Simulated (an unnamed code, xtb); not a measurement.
Loss of HF: C3H5F3 → C3H4F2 + HF

Species: C3H5F3 `CC(F)C(F)F`, singlet; C3H4F2 `C/C(F)=C/F`, singlet; HF (hydrogen fluoride), singlet. 

Shapes, held fixed at every level: PBE0-D4/def2-TZVP. Flexible molecules stand in one conformer, not always the lowest. Programs: unnamed code, xtb 6.7.1. Electronic energies: no zero-point or thermal term.

```
               level                    kind  ΔE (kJ/mol)  less CCSD(T)/CBS estimate core time (sum over the molecules)
            GFN1-xTB          semi-empirical       +176.7                      +80.7                                  –
       HF/def2-TZVPP            Hartree–Fock       +106.4                      +10.4                                  –
   PBE-D4/def2-TZVPP                     GGA        +95.3                       -0.7                               13 s
  PBE0-D4/def2-TZVPP           global hybrid       +107.4                      +11.4                               15 s
  wB97M-V/def2-TZVPP  range-separated hybrid       +108.5                      +12.5                               52 s
   B2PLYP/def2-TZVPP           double hybrid        +94.9                       -1.1                               27 s
      MP2/def2-TZVPP     perturbation theory        +99.2                       +3.2                                  –
CCSD(T)/CBS estimate   coupled cluster or CI        +96.0                        0.0                             21 min
```

The highest level, CCSD(T)/CBS estimate, gives ΔE = +96.0 kJ/mol; the levels span +94.9 to +176.7. GFN1-xTB strays far from the other rows. The column of differences is taken from that level and isn't an error. No measured value is set beside it here. The CBS estimate extrapolates MP2 from def2-TZVPP and def2-QZVPP and adds CCSD(T) − MP2 in the triple-zeta set, cores frozen. Core time is wall time times threads, on shared x86 and Arm servers, and rough.

Timing (wall time), on various Arm Neoverse and Intel Xeon processors (where recorded): CCSD(T)/def2-TZVPP single point in the unnamed code (3 runs, 2 to 11 atoms), 0.25 s to 6 min each on 2 to 4 threads. Some hosts were shared with other jobs. The unnamed code was a development build.
